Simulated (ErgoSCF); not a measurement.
**[PH4]+ (phosphonium): levels of theory compared**

Wanted: a comparison of 3 runs (HF/3-21G, HF/def2-SVP, B3LYP/6-31G*) of [PH4]+ (phosphonium). 

Program for the calculation: ErgoSCF 3.8.

1 further run of the same task is left out (set aside as unsound or not needed).

### 1 The structure to begin with

[PH4]+: 5 atoms, total charge +1, spin state singlet. As SMILES, `[PH4+]`. Geometry: relaxed at GFN2-xTB.

Bond lengths: P1–H2 1.375 Å, P1–H3 1.375 Å, P1–H4 1.375 Å, P1–H5 1.375 Å. Angles: H2–P1–H3 109.5°, H2–P1–H4 109.5°, H2–P1–H5 109.5°, H3–P1–H4 109.5°, H3–P1–H5 109.5°, H4–P1–H5 109.5°.

### 2 The energy at HF/3-21G (run 1)

Input file run.inp:

```
# HF on H4P
set_nthreads(1)
molecule_inline
P     -0.00003779     0.00000000     0.00009449
H      2.56522763    -0.11589690     0.39769286
H     -1.16656573    -1.92005623     1.30581965
H     -0.49484368    -0.25275087    -2.53854469
H     -0.90376152     2.28872290     0.83493769
EOF
tmpdir = "."
scf.max_number_of_iterations = 120
charge = 1
scf.output_mulliken_pop = 1
scf.use_diagonalization = 1
spin_polarization = 0
basis = "3-21G"
run "HF"
```

The basis set 3-21G is read from a file made from the Basis Set Exchange's data (not shown).

On the command line:

```bash
$ ergo run.inp
```

Log:

```text
[...]
INSC SCF_general constructor, number of basis functions: 21
[...]
INSC Energy   1 =       -208.31968369738
[...]
INDE E_LUMO =         -0.06209096010
[...]
INSC Energy   9 =       -340.99765314503  ( diff     -0.000000000037971 )
[...]
RESC CONVERGED after   9 iterations.
RESC FINAL ENERGY:       -340.99765314503
[...]
INSC SCF: dipole_moment_x [atomic units] =      -0.00005475
INSC SCF: dipole_moment_y [atomic units] =      -0.00001784
INSC SCF: dipole_moment_z [atomic units] =       0.00005924
[...]
```

It took 0.89 s on 1 thread of AMD EPYC 7R43 (Zen 3), shared host; peak memory 0.26 GiB.

### 3 A single-point energy at HF/def2-SVP (run 2)

Input file input.ego:

```
# single point, H4P
set_nthreads(1)
molecule_inline
P  -0.00003779 0.00000000 0.00009449
H  2.56522763 -0.11589690 0.39769286
H  -1.16656573 -1.92005623 1.30581965
H  -0.49484368 -0.25275087 -2.53854469
H  -0.90376152 2.28872290 0.83493769
EOF
scf.output_mulliken_pop = 1
charge = 1
scf.use_diagonalization = 1
tmpdir = "."
scf.max_number_of_iterations = 120
basis = "def2-SVP"
run "HF"
```

The basis set def2-SVP is read from a file made from the Basis Set Exchange's data (not shown).

On the command line:

```bash
$ ergo input.ego
```

Log:

```text
[...]
INSC SCF_general constructor, number of basis functions: 38
[...]
INSC Energy   1 =       -134.60829403738
[...]
INDE E_LUMO =         -0.05780098697
[...]
INSC Energy  10 =       -342.67936855597  ( diff     -0.000000000019725 )
[...]
RESC CONVERGED after  10 iterations.
RESC FINAL ENERGY:       -342.67936855597
[...]
INSC SCF: dipole_moment_x [atomic units] =      -0.00006158
INSC SCF: dipole_moment_y [atomic units] =      -0.00002010
INSC SCF: dipole_moment_z [atomic units] =       0.00006739
[...]
```

Run time: 2.4 s. Hardware: 1 thread of AMD EPYC 7R43 (Zen 3), shared host; peak memory 0.26 GiB.

### 4 A single-point energy at B3LYP/6-31G(d) (spherical functions) (run 3)

Input file run.inp:

```
# single point, H4P
set_nthreads("env")
molecule_inline
P  -0.00003779 0.00000000 0.00009449
H  2.56522763 -0.11589690 0.39769286
H  -1.16656573 -1.92005623 1.30581965
H  -0.49484368 -0.25275087 -2.53854469
H  -0.90376152 2.28872290 0.83493769
EOF
XC.sparse_mode = 0
scf.use_diagonalization = 1
charge = 1
scf.output_mulliken_pop = 1
scf.max_number_of_iterations = 120
tmpdir = "."
XC.radint = 1e-11
XC.angint = 41
basis = "6-31G*"
run "B3LYP-G"
```

The basis set 6-31G* is read from a file made from the Basis Set Exchange's data (not shown).

On the command line:

```bash
$ ergo run.inp
```

Log:

```text
[...]
INDF Weighted mixed functional:
[...]
INSC Energy   1 =       -182.93165433683
[...]
INDE E_LUMO =         -0.21779663867
[...]
INSC Energy  10 =       -343.44314666458  ( diff     -0.000000000005002 )
[...]
RESC CONVERGED after  10 iterations.
RESC FINAL ENERGY:       -343.44314666458
[...]
INSC SCF: dipole_moment_x [atomic units] =      -0.00005301
INSC SCF: dipole_moment_y [atomic units] =      -0.00001476
INSC SCF: dipole_moment_z [atomic units] =       0.00006846
[...]
```

It took 2.9 s on 1 thread of AMD EPYC 7R43 (Zen 3), shared host; peak memory 0.26 GiB.

### 5 All runs side by side

| run | level | integration grid | radint | energy (Eh) | wall time |
| --- | --- | --- | --- | --- | --- |
| 1 | HF/3-21G | – | – | -340.997653 | 0.89 s |
| 2 | HF/def2-SVP | – | – | -342.679369 | 2.4 s |
| 3 | B3LYP/6-31G* (spherical functions) | Turbo | 1e-11 | -343.443147 | 2.9 s |

### 6 Summary of results

| quantity | value |
| --- | --- |
| run 3: total energy | -343.44315 Eh |

All runs together took 6.2 s, the longest 2.9 s.
